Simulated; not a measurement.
Input:

Input:
```yaml
crystal:
  periodic: [false, false, false]
  atoms:
    - {symbol: H, position_ang: [0.02052304, 0.05589807, 2.11750821]}
    - {symbol: N, position_ang: [0.01077974, 0.06690251, 1.11378704]}
    - {symbol: C, position_ang: [0.00317751, 1.25279840, 0.37969427]}
    - {symbol: C, position_ang: [0.00382693, -1.08826299, 0.34906554]}
    - {symbol: C, position_ang: [-0.00941279, 0.75716324, -0.93856272]}
    - {symbol: C, position_ang: [-0.00908496, -0.67184965, -0.96432736]}
    - {symbol: H, position_ang: [0.00842667, -2.07957621, 0.78181971]}
    - {symbol: H, position_ang: [-0.01825489, 1.38383848, -1.82374512]}
    - {symbol: H, position_ang: [-0.01719313, -1.32757185, -1.82731044]}
basis:
  gaussian:
    orbitals: cc-pVTZ
total_charge: -1
magnetization: {spin_polarized: false}
correlation: {method: ccsd_t, electrons: outside_noble_gas}
```

Q: Which total energy does the run end on?

A: -209.13816 Eh (CCSD(T)/cc-pVTZ). The basis has 206 functions. The run takes very roughly 90 core-seconds.

It need not be the lowest isomer of its formula. Whether it binds its extra electron was not tested at this geometry.
